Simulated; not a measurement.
Two isomers of C3H6O3: A = `C1OCOCO1`, B = `CC(O)(O)C=O`.

Program: an electronic-structure code. Geometries: PBE0-D4/def2-TZVP. ΔE: electronic, gas phase. CCSD(T)/CBS is the MP2 limit (def2-TZVPP, def2-QZVPP) plus CCSD(T) − MP2 in def2-TZVPP, frozen cores. Functionals use def2-TZVPP. One conformer a species, not always the lowest.

Task: Which is lower in electronic energy at CCSD(T)/CBS, and by how much? (Estimate.)

Result: Computed: B, by 92.6 kJ/mol.

Task: Give E(B) − E(A) in kJ/mol with B2PLYP, HF/def2-TZVPP, ωB97M-V, PBE-D4, PBE0-D4, CCSD/def2-TZVPP, r2SCAN-D4. (Estimate.)

Result: Computed: B2PLYP -93.9, HF/def2-TZVPP -76.7, ωB97M-V -88.2, PBE-D4 -93.5, PBE0-D4 -81.3, CCSD/def2-TZVPP -85.7, r2SCAN-D4 -89.5. None reverses the order clearly.

Largest T1 diagnostic: 0.014.

From PBE to PBE0 (25 % exact exchange), in def2-TZVPP and without D4, E(B) − E(A) moves by +12.4 kJ/mol. In def2-TZVPP, CCSD(T) changes the Hartree–Fock value by −12.3 kJ/mol (the triples alone add −3.3 kJ/mol) and MP2 changes it by −18.5 kJ/mol.

Wall times of runs on species here (12 atoms): PBE-D4/def2-TZVPP single point (2 runs), 2.7 to 3.8 s each on 2 to 4 threads; PBE0-D4/def2-TZVP vibrational analysis, 2.9 min on 4 threads. They ran on AMD EPYC 7R13 or Arm Neoverse V2. The hosts were shared with other jobs. The program was a development build.
